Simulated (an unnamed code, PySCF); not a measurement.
# Data sheet of HS (SMILES [SH], multiplicity 2)

**Molecular properties.** Dipole moment: 0.75 D (B3LYP/def2-TZVPD, PySCF) [1]. Dipole moment: 0.79 D (CAM-B3LYP/def2-TZVPD, PySCF) [1]. Dipole moment: 0.75 D (PBE/def2-TZVPD, PySCF) [1]. Dipole moment: 0.82 D (ωB97X/def2-TZVPD, PySCF) [1]. Adiabatic electron affinity: 2.35 eV (CCSD(T)/CBS(aug-cc-pV(T+d)Z,aug-cc-pV(Q+d)Z) + [CCSDT(Q) - CCSD(T)]/aug-cc-pV(Q+d)Z + [CCSDTQ - CCSDT(Q)]/aug-cc-pV(D+d)Z + core + X2C, the unnamed code) [2]. Atomisation energy: 87.6 kcal/mol (CCSD(T)/CBS(cc-pV(Q+d)Z,cc-pV(5+d)Z) + [CCSDT(Q) - CCSD(T)]/cc-pV(5+d)Z + [FCI - CCSDT(Q)]/cc-pV(D+d)Z + core + X2C, the unnamed code) [3].

[1] gas phase, geometry B3LYP-D3(BJ)/def2-TZVPD. [2] electronic), positive where energy is released. No spin-orbit coupling. [3] electronic, to ground-state atoms. No spin-orbit coupling.

Levels differ between rows, so values are not all on one footing.
